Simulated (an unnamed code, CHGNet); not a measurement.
# Rock-salt PbTe, enthalpy of formation

Reference value: -0.366 eV/atom (measured, 298 K, copied from a table, unchecked, no zero-point or thermal correction; as tabulated in the CRC Handbook).

```
level (code)                   value (eV/atom)  difference (eV/atom)
-----------------------------  ---------------  --------------------
CHGNet-r²SCAN                           -0.544                -0.178
LDA (unnamed code)                            -0.358                +0.008
PBE (unnamed code)                            -0.406                -0.040
PBE-D4 (unnamed code)                         -0.383                -0.017
r²SCAN (unnamed code)                         -0.504                -0.138
B3LYP (VWN-RPA form) (unnamed code)           -0.514                -0.148
r²SCAN0 (unnamed code)                        -0.553                -0.187
```

Once the reference is moved by up to 0.100 eV/atom (a margin picked here for doubts on the reference and the settings, and for temperature and zero-point motion) and values less than 0.010 eV/atom apart count as equal, the nearest can be LDA (+0.008 eV/atom), PBE-D4 (-0.017 eV/atom), PBE (-0.040 eV/atom) or r²SCAN (-0.138 eV/atom).

The reference isn't brought to a static lattice, while the calculations are for one, so the differences are not the levels' errors alone.  Density-functional levels without +SOC have no spin–orbit coupling, which shifts binding energies of heavy elements. PBE-D4: a distance lies near a switch of the dispersion term, which can move the cell. B3LYP (VWN-RPA form) and r²SCAN0: tellurium, which serves as a reference, has a cell well above its measured volume. Each level is taken at its own relaxed cell. Cutoffs differ between the levels. The unnamed code's density-functional and Hartree–Fock values are scalar-relativistic unless marked +SOC, with PAW data made under PBE.

Machine-learned potentials (CHGNet-r²SCAN) are trained on DFT data: a solid inside that data is no test of them.

Differences are worked out from the printed values.

The unnamed code is a first-principles code.
